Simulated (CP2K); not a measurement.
**CH5BS (SMILES CBS) at PM3**

Aim: the energy change on altering one bond length of CH5BS at PM3, from 2 runs. 

The results are computed with CP2K 2026.2.

6 further runs of the same task are left out: 1 that didn't finish, 5 set aside as unsound or not needed.

## Step 1: The system as given

CH5BS has 8 atoms, charge 0, and is taken as a singlet. As SMILES, `CBS`. Geometry: relaxed at PBE0-D4/def2-TZVP. This is one conformer, not always the lowest.

Bond lengths: C1–B2 1.559 Å, B2–S3 1.781 Å, C1–H4 1.096 Å, C1–H5 1.096 Å, C1–H6 1.091 Å, B2–H7 1.195 Å, S3–H8 1.343 Å. Angles: C1–B2–S3 119.7°, C1–B2–H7 121.8°, S3–B2–H7 118.5°, B2–C1–H4 109.6°, B2–C1–H5 109.5°, B2–C1–H6 115.2°, B2–S3–H8 98.9°, H4–C1–H5 105.3°, H4–C1–H6 108.4°, H5–C1–H6 108.4°.

## Step 2: Energy and gradient at PM3

Contents of molecule.pdb:

```
HETATM    1 C    MOL A   1      -0.633   0.848  -0.266  1.00  0.00           C
HETATM    2 B    MOL A   1       0.343  -0.362  -0.154  1.00  0.00           B
HETATM    3 S    MOL A   1       0.598  -1.148   1.424  1.00  0.00           S
HETATM    4 H    MOL A   1      -1.414   0.623  -1.001  1.00  0.00           H
HETATM    5 H    MOL A   1      -0.097   1.714  -0.670  1.00  0.00           H
HETATM    6 H    MOL A   1      -1.113   1.145   0.668  1.00  0.00           H
HETATM    7 H    MOL A   1       0.932  -0.785  -1.104  1.00  0.00           H
HETATM    8 H    MOL A   1       1.476  -2.092   1.047  1.00  0.00           H
END
```

Contents of gas.inp:

```
&GLOBAL
  PROJECT_NAME gas
  RUN_TYPE ENERGY_FORCE
  PRINT_LEVEL MEDIUM
&END GLOBAL

&FORCE_EVAL
  METHOD Quickstep
  &DFT
    # Quickstep
    &QS
      METHOD PM3
      EPS_DEFAULT 1.0E-10
      &SE
        &COULOMB
          CUTOFF [angstrom] 50
          RC_RANGE [angstrom] 0
        &END COULOMB
        &EXCHANGE
          CUTOFF [angstrom] 50
          RC_RANGE [angstrom] 0
        &END EXCHANGE
      &END SE
    &END QS
    # no periodic images
    &POISSON
      PERIODIC NONE
      POISSON_SOLVER ANALYTIC
    &END POISSON
    # SCF settings
    &SCF
      SCF_GUESS ATOMIC
      EPS_SCF 1.0E-07
      MAX_SCF 150
      &DIAGONALIZATION
        ALGORITHM STANDARD
      &END DIAGONALIZATION
      &MIXING
        METHOD DIRECT_P_MIXING
        ALPHA 0.4
      &END MIXING
    &END SCF
    # extra output
    &PRINT
      &MOMENTS
        PERIODIC F
        REFERENCE COM
        MAX_MOMENT 1
      &END MOMENTS
      &MO ON
        ENERGIES T
        OCCUPATION_NUMBERS T
        NDIGITS 6
        &EACH
          QS_SCF 0
        &END EACH
        ADD_LAST NUMERIC
      &END MO
      &HIRSHFELD OFF
      &END HIRSHFELD
    &END PRINT
  &END DFT
  &SUBSYS
    &CELL
      ABC 10.9 11.8 10.5
      PERIODIC NONE
    &END CELL
    &TOPOLOGY
      COORD_FILE_NAME molecule.pdb
      COORD_FILE_FORMAT PDB
      CONN_FILE_FORMAT OFF
      &CENTER_COORDINATES
      &END CENTER_COORDINATES
    &END TOPOLOGY
  &END SUBSYS
  # extra output
  &PRINT
    &FORCES ON
    &END FORCES
  &END PRINT
&END FORCE_EVAL
```

Started as:

```
$ OMP_NUM_THREADS=1 cp2k.psmp -i gas.inp -o gas.out
```

The log of the run:

```text
CP2K| version string:                                       CP2K version 2026.2
[...]
 GLOBAL| Method name                                                        CP2K
[...]
 GLOBAL| Run type                                                   ENERGY_FORCE
[...]
                             - Atoms:                                          8
[...]
                             - Spherical basis functions:                     17
[...]
 Number of electrons:                                                         18
[...]
     1 P_Mix/Diag. 0.40E+00    0.0     0.73604446       -12.0979084848 -1.21E+01
[...]
    23 DIIS/Diag.  0.57E-07    0.0     0.00000006       -16.1810759680 -3.55E-14
  *** SCF run converged in    23 steps ***
  Core-core repulsion energy [eV]:                            753.02736042365416
  Core Hamiltonian energy [eV]:                              -647.48880846315330
  Two-electron integral energy [eV]:                        -1091.69604267687851
  Electronic energy [eV]:                                   -1193.33682980159256
  Total energy [eV]:                                         -440.30946937793840
  Atomic reference energy [eV]:                               439.63125235912133
  Heat of formation [kcal/mol]:                               -15.64005724199826
[...]
 SE_DIPOLE| Moment [Debye]         -0.31712762      -0.09939943       1.58015345
 SE_DIPOLE| Derivative [a.u.]       0.00000000       0.00000000       0.00000000
 ENERGY| Total FORCE_EVAL ( QS ) energy [hartree]            -16.181075968021787
 FORCES| Atomic forces [hartree/bohr]
 FORCES|   Atom     x               y               z               |f|
 FORCES|      1  2.58514622E-03 -2.09487061E-04 -9.44329255E-03   9.79298933E-03
 FORCES|      2 -3.02403647E-03  1.48931664E-03  6.70651550E-03   7.50601164E-03
 FORCES|      3  3.67167901E-03 -2.34554696E-03 -6.79373337E-03   8.07078871E-03
 FORCES|      4  6.81009671E-05 -3.25434210E-03  2.07298616E-03   3.85909988E-03
 FORCES|      5  2.51271417E-03 -1.14413469E-03  2.58044274E-03   3.77908209E-03
 FORCES|      6  1.75699593E-03 -2.81336460E-03  2.00387283E-03   3.87524984E-03
 FORCES|      7 -3.02626701E-03  3.65297456E-03  6.01617555E-05   4.74406308E-03
 FORCES|      8 -4.54433281E-03  4.62458421E-03  2.81304694E-03   7.06760022E-03
 FORCES| Sum     4.02455846E-16 -3.78169718E-16  3.26128013E-16
 FORCES| Total atomic force                                       6.41359903E-16
[...]
```

It took 0.22 s on 1 thread of Arm Neoverse V2, shared host.

## Step 3: The distorted shape at the same level

Contents of molecule.pdb:

```
HETATM    1 C    MOL A   1      -0.820   0.545  -0.124  1.00  0.00           C
HETATM    2 B    MOL A   1       0.155  -0.665  -0.013  1.00  0.00           B
HETATM    3 S    MOL A   1       0.411  -1.451   1.566  1.00  0.00           S
HETATM    4 H    MOL A   1      -1.601   0.319  -0.860  1.00  0.00           H
HETATM    5 H    MOL A   1      -0.097   1.714  -0.670  1.00  0.00           H
HETATM    6 H    MOL A   1      -1.301   0.841   0.810  1.00  0.00           H
HETATM    7 H    MOL A   1       0.745  -1.089  -0.962  1.00  0.00           H
HETATM    8 H    MOL A   1       1.288  -2.395   1.188  1.00  0.00           H
END
```

Contents of molecule.inp:

```
&GLOBAL
 PROJECT_NAME molecule
 RUN_TYPE ENERGY_FORCE
 PRINT_LEVEL MEDIUM
&END GLOBAL

&FORCE_EVAL
 METHOD QS
 &DFT
  &QS
   METHOD PM3
   EPS_DEFAULT 1.0E-10
   &SE
    &COULOMB
     CUTOFF [angstrom] 50
     RC_RANGE [angstrom] 0
    &END COULOMB
    &EXCHANGE
     CUTOFF [angstrom] 50
     RC_RANGE [angstrom] 0
    &END EXCHANGE
   &END SE
  &END QS
  &POISSON
   PERIODIC NONE
   POISSON_SOLVER ANALYTIC
  &END POISSON
  &SCF
   SCF_GUESS ATOMIC
   EPS_SCF 1.0E-07
   MAX_SCF 150
   &DIAGONALIZATION
    ALGORITHM STANDARD
   &END DIAGONALIZATION
   &MIXING
    METHOD DIRECT_P_MIXING
    ALPHA 0.4
   &END MIXING
  &END SCF
  &PRINT
   &MOMENTS
    PERIODIC F
    REFERENCE COM
    MAX_MOMENT 1
   &END MOMENTS
   &MO ON
    ENERGIES T
    OCCUPATION_NUMBERS T
    NDIGITS 6
    &EACH
     QS_SCF 0
    &END EACH
    ADD_LAST NUMERIC
   &END MO
   &HIRSHFELD OFF
   &END HIRSHFELD
  &END PRINT
 &END DFT
 &SUBSYS
  &CELL
   ABC 10.9 12.1 10.5
   PERIODIC NONE
  &END CELL
  &TOPOLOGY
   COORD_FILE_NAME molecule.pdb
   COORD_FILE_FORMAT PDB
   CONN_FILE_FORMAT OFF
   &CENTER_COORDINATES
   &END CENTER_COORDINATES
  &END TOPOLOGY
 &END SUBSYS
 &PRINT
  &FORCES ON
  &END FORCES
 &END PRINT
&END FORCE_EVAL
```

Started as:

```
$ OMP_NUM_THREADS=1 cp2k.psmp -i molecule.inp > molecule.out 2>&1
```

The log of the run:

```text
CP2K| version string:                                       CP2K version 2026.2
[...]
 GLOBAL| Method name                                                        CP2K
[...]
 GLOBAL| Run type                                                   ENERGY_FORCE
[...]
                             - Atoms:                                          8
[...]
                             - Spherical basis functions:                     17
[...]
 Number of electrons:                                                         18
[...]
     1 P_Mix/Diag. 0.40E+00    0.0     0.72591360       -12.1883377619 -1.22E+01
[...]
    25 DIIS/Diag.  0.84E-07    0.0     0.00000004       -16.1325861156 -4.26E-14
  *** SCF run converged in    25 steps ***
  Core-core repulsion energy [eV]:                            739.54378637809577
  Core Hamiltonian energy [eV]:                              -644.55469118797964
  Two-electron integral energy [eV]:                        -1067.95817715900603
  Electronic energy [eV]:                                   -1178.53377976748266
  Total energy [eV]:                                         -438.98999338938688
  Atomic reference energy [eV]:                               439.63125235912133
  Heat of formation [kcal/mol]:                                14.78778431582874
[...]
 SE_DIPOLE| Moment [Debye]         -0.27184865      -0.09330250       1.57910520
 SE_DIPOLE| Derivative [a.u.]       0.00000000       0.00000000       0.00000000
 ENERGY| Total FORCE_EVAL ( QS ) energy [hartree]            -16.132586115557565
 FORCES| Atomic forces [hartree/bohr]
 FORCES|   Atom     x               y               z               |f|
 FORCES|      1  4.32466147E-02  6.22139582E-02 -3.94410690E-02   8.54192262E-02
 FORCES|      2 -2.05977811E-03  7.96099271E-03  5.20533734E-03   9.73219541E-03
 FORCES|      3  3.34118875E-03 -2.02757299E-03 -7.14557683E-03   8.14456032E-03
 FORCES|      4  4.78403524E-03  2.08588608E-03  1.62653021E-03   5.46658160E-03
 FORCES|      5 -4.60691485E-02 -7.91083001E-02  3.73964030E-02   9.88887281E-02
 FORCES|      6  4.64300821E-03  8.34805325E-04 -4.74285823E-04   4.74124163E-03
 FORCES|      7 -3.33866401E-03  3.50461395E-03  4.90453162E-05   4.84059931E-03
 FORCES|      8 -4.54725622E-03  4.53561677E-03  2.78361585E-03   6.99984827E-03
 FORCES| Sum    -2.77555756E-17  5.13478149E-16  7.63278329E-17
 FORCES| Total atomic force                                       5.19861635E-16
[...]
```

It took 0.22 s on 1 thread of Arm Neoverse V2, shared host.

## Step 4: Outcome

At PM3:

| quantity | value |
| --- | --- |
| first shape: total energy | -16.18108 Eh |
| first shape: dipole moment | 1.61 D |
| first shape: HOMO energy | -9.97 eV |
| first shape: heat of formation at this unrelaxed shape | -15.6 kcal/mol |
| first shape: largest force on an atom | 0.504 eV/Å |
| distorted shape: total energy | -16.13259 Eh |
| distorted shape: dipole moment | 1.61 D |
| distorted shape: HOMO energy | -9.95 eV |
| distorted shape: heat of formation at this unrelaxed shape | 14.8 kcal/mol |
| distorted shape: largest force on an atom | 5.085 eV/Å |
| energy change with the C1–H5 bond stretched from 1.096 to 1.479 Å | 1.319 eV |

In words: With the C1–H5 bond stretched from 1.096 to 1.479 Å the energy rises by 1.32 eV (127 kJ/mol). The first shape isn't relaxed at this level, so the change isn't measured from a minimum. The largest force (first shape) is 0.50 eV/Å: the shape isn't a stationary point for this species at this level.
